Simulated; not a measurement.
We consider zinc-blende HgS (metastable phase), described by r²SCANh (PAW).

Settings: plane-wave cutoff 520 eV, 8×8×8 k mesh, Fermi–Dirac smearing 0.01 eV, scalar-relativistic PAW data made under PBE.

Response to compression and expansion:

```tsv
V (Å³/atom)	P (GPa)	direct gap at Γ (eV)
24.536	3.53	0.366
25.182	1.63	0.325
25.489	0.82	0.306
25.827	-0.01	0.285
26.473	-1.44	0.244
27.119	-2.67	0.204
```

A straight line through the gaps at Γ against ln V gives a volume deformation potential dE_g(Γ)/d ln V of -1.6 eV: the gap at Γ widens under compression.

Spin–orbit coupling is not included; it can close the smallest gap of 0.29 eV.
